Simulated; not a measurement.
Input file:

```yaml
crystal:
  periodic: [false, false, false]
  atoms:
    - {symbol: B, position_ang: [0.000000, 0.000000, 0.000000]}
    - {symbol: Na, position_ang: [0.000000, 0.000000, 2.702200]}
basis:
  gaussian: {orbitals: "6-31G*"}
correlation: {method: fic_mrcisd_q, electrons: outside_noble_gas, active_space: {window: {electrons: 2, orbitals: 2}, places: [1, 2]}}
accuracy: high
```

```sh
$ dft run in.yaml --threads 1 --pin off --events-out ev --progress --plain --max-ram 2393MiB
```

(1) What does the program do with this input?

## Answers

(1) Refused. The input was made wrong on purpose (two definitions of the active space), so the run isn't a sound calculation of what was asked.
```
Error: invalid value for `correlation.active_space`: name one of window, places and ras
```

The run behind this (2 atoms in its input) lasted 0.03 s of wall time on one thread of AMD EPYC 7B13. The host was shared, and the program was a development build.
